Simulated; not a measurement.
Basis sets compared for C6H12, a cluster cut from cubic diamond. Charge 0, multiplicity 1. Geometry PBE0-D4/def2-SVP. The program on 4 threads of Arm Neoverse V1 on a shared host; times are rough, and most runs start from earlier orbitals.

Cartesian coordinates in Å:
```
C -0.603 -0.685 1.157
C -0.857 0.914 -0.777
C 1.087 -0.693 -0.715
C 0.857 -0.914 0.777
C 0.603 0.685 -1.157
C -1.087 0.693 0.715
H -0.742 -0.811 2.244
H -1.228 -1.460 0.675
H -1.176 1.928 -1.069
H -1.493 0.214 -1.349
H 2.153 -0.824 -0.964
H 0.540 -1.467 -1.284
H 1.493 -0.213 1.348
H 1.176 -1.928 1.069
H 1.228 1.460 -0.675
H 0.742 0.811 -2.244
H -0.540 1.467 1.284
H -2.153 0.824 0.963
```

Binding counts from free atoms (C triplet, H doublet) in the same basis, without a counterpoise term.

```json
{"level": "HF/STO-3G", "functions": "42", "energy (Eh)": "-231.4785", "HOMO (eV)": "-10.49", "LUMO (eV)": "15.37", "binding per atom (eV)": "4.07", "wall time": "0.2 s"}
{"level": "HF/6-31G", "functions": "78", "energy (Eh)": "-234.1086", "HOMO (eV)": "-11.45", "LUMO (eV)": "6.04", "binding per atom (eV)": "3.12", "wall time": "0.45 s"}
{"level": "HF/def2-TZVP", "functions": "258", "energy (Eh)": "-234.2865", "HOMO (eV)": "-11.57", "LUMO (eV)": "3.67", "binding per atom (eV)": "3.23", "wall time": "2.1 s"}
{"level": "PBE-D4/def2-SVP", "functions": "144", "energy (Eh)": "-235.3831", "HOMO (eV)": "-6.97", "LUMO (eV)": "0.89", "binding per atom (eV)": "4.37", "wall time": "1.6 s"}
{"level": "PBE-D4/def2-TZVP (with forces)", "functions": "258", "energy (Eh)": "-235.6328", "HOMO (eV)": "-6.99", "LUMO (eV)": "0.38", "binding per atom (eV)": "4.33", "wall time": "3.5 s"}
{"level": "PBE0-D4/def2-SVP", "functions": "144", "energy (Eh)": "-235.4356", "HOMO (eV)": "-8.34", "LUMO (eV)": "1.74", "binding per atom (eV)": "4.34", "wall time": "2 s"}
{"level": "PBE0-D4/def2-TZVP", "functions": "258", "energy (Eh)": "-235.6792", "HOMO (eV)": "-8.31", "LUMO (eV)": "1.17", "binding per atom (eV)": "4.29", "wall time": "3.9 s"}
```

Problem. Estimate the rows for HF/def2-TZVPD, PBE-D4/def2-TZVPD, PBE0-D4/def2-TZVPD.

Solution. 
```tsv
level	functions	energy (Eh)	HOMO (eV)	LUMO (eV)	binding per atom (eV)	wall time
HF/def2-TZVPD	330	-234.2868	-11.57	2.12	3.23	3.5 s
PBE-D4/def2-TZVPD	330	-235.6335	-7.00	-0.21	4.33	4.9 s
PBE0-D4/def2-TZVPD	330	-235.6797	-8.31	0.42	4.29	6.5 s
```
